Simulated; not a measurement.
The input, for the program:

```yaml
crystal:
  periodic: [false, false, false]
  atoms:
    - {symbol: N, position_ang: [0.000000, 0.000000, 0.000000]}
    - {symbol: Be, position_ang: [0.000000, 0.000000, 1.605500]}
basis:
  gaussian: {orbitals: 6-31G}
magnetization: {spin_polarized: false, initial_magnetization: 1}
correlation: {method: sc_nevpt2, electrons: outside_noble_gas, active_space: {window: {electrons: 1, orbitals: 6}}}
```

```sh
$ dft run in.yaml --threads 1 --pin off --events-out ev --progress --plain --max-ram 2393MiB
```

The program prints:

```
257 factors; integrals over basis functions are off by at most 2.3e-4 eV
mean field evaluation 1: about -1871.5933 eV, gradient 2.5e1 eV
mean field evaluation 2: about -1871.5930 eV, gradient 2.5e1 eV
mean field evaluation 4: about -1872.9576 eV, gradient 1.4e1 eV
mean field evaluation 8: about -1874.1958 eV, gradient 5.1e-2 eV
mean field evaluation 16: about -1873.4139 eV, gradient 9.5e0 eV
mean field evaluation 32: about -1860.3811 eV, gradient 4.0e1 eV
mean field evaluation 64: about -1872.5640 eV, gradient 8.2e-1 eV
mean field evaluation 96: about -1873.9416 eV, gradient 9.4e-2 eV
mean field -1874.19416887 eV, -68.8753653315 hartree, gradient 8.6e-6 eV, S^2 0.750000; 11 other end points of the search recorded, 0 dependent functions left out
reference -1874.19416887 eV, -68.8753653315 hartree; 6, 5 occupied and 12, 13 virtual orbitals, 257 factors
state -1874.19416887 eV, -68.8753653315 hartree
state -1874.19416887 eV, -68.8753653315 hartree; corrected -1876.29327313 eV, -68.9525059903 hartree
state -1873.94176813 eV, -68.8660897755 hartree
state -1873.94176813 eV, -68.8660897755 hartree; corrected -1877.73866219 eV, -69.0056230585 hartree
state -1873.94176813 eV, -68.8660897755 hartree; corrected -1877.73866219 eV, -69.0056230585 hartree
the orbitals are reached from a further start. From the first start the search ends at -1874.19416887 eV, -68.8753653315 hartree
WARN: 5 active orbitals are nearly empty or full. The corrections depend on them more than the energy does, and are more stable in an active space without them
WARN: the results are in doubt because another end's mean lies 0.252 eV lower, and its corrected mean 1.445 eV higher
Total energy: -1877.73866219 eV, -69.0056230585 hartree
In doubt: another end's mean lies 0.252 eV lower, and its corrected mean 1.445 eV higher
```

Ran on 1 thread of Arm Neoverse V2, shared host: 0.72 s wall, 0.06 GiB peak host memory.
